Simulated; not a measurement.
C₂H₇N, charge -1, doublet, at the geometry of the source list (a state made from the parent by changing its charge; the spin is typed, not shown lowest) (a gas-phase anion, which may not be bound at this level); the program with B3LYP/def2-SV(P).

Input for the program:
Input:
```yaml
crystal:
  periodic: [false, false, false]
  atoms:
    - {symbol: C, position_ang: [1.04930000, 0.47290000, -0.01710000]}
    - {symbol: C, position_ang: [-0.08340000, -0.53590000, -0.15270000]}
    - {symbol: N, position_ang: [-1.36590000, 0.14560000, -0.05470000]}
    - {symbol: H, position_ang: [2.01030000, -0.01720000, -0.14770000]}
    - {symbol: H, position_ang: [0.93970000, 1.24960000, -0.76830000]}
    - {symbol: H, position_ang: [1.02580000, 0.93820000, 0.96610000]}
    - {symbol: H, position_ang: [0.04450000, -1.33070000, 0.60370000]}
    - {symbol: H, position_ang: [-0.04180000, -1.00560000, -1.13970000]}
    - {symbol: H, position_ang: [-2.12890000, -0.51750000, -0.13890000]}
    - {symbol: H, position_ang: [-1.44980000, 0.60060000, 0.84920000]}
basis:
  gaussian:
    orbitals: def2-SV_P_.json
    point_charges:
      - {charge: 0.5, position_ang: [4.4381, -1.3414, 2.3440]}
hamiltonian:
  xc: b3lyp
total_charge: -1
magnetization: {spin_polarized: true, initial_magnetization: 1}
```
The basis file holds def2-SV(P) in the JSON format of the Basis Set Exchange.

### Question
Write the output that the program gives for this input, abridged.

### Answer

```
Functional definition: B3LYP
659 factors; integrals over basis functions are off by at most 9.1e-4 eV
mean field evaluation 1: about -3670.0340 eV, gradient 2.3e1 eV
mean field evaluation 2: about -3668.6517 eV, gradient 2.8e1 eV
mean field evaluation 4: about -3672.7993 eV, gradient 1.0e0 eV
mean field evaluation 8: about -3673.0665 eV, gradient 7.4e-2 eV
mean field evaluation 16: about -3673.0666 eV, gradient 1.6e-4 eV
a density is far from that of the atoms, so the factors are made again for it
705 factors; integrals over basis functions are off by at most 7.4e-4 eV
mean field -3673.06646712 eV, -134.9827029726 hartree, gradient 1.5e-5 eV, S^2 0.750791; 0 other end points of the search recorded, 0 dependent functions left out
reference -3673.06670618 eV, -134.9827117580 hartree; 14, 13 occupied and 42, 43 virtual orbitals, 705 factors
Total energy: -3673.06670618 eV, -134.9827117580 hartree
```
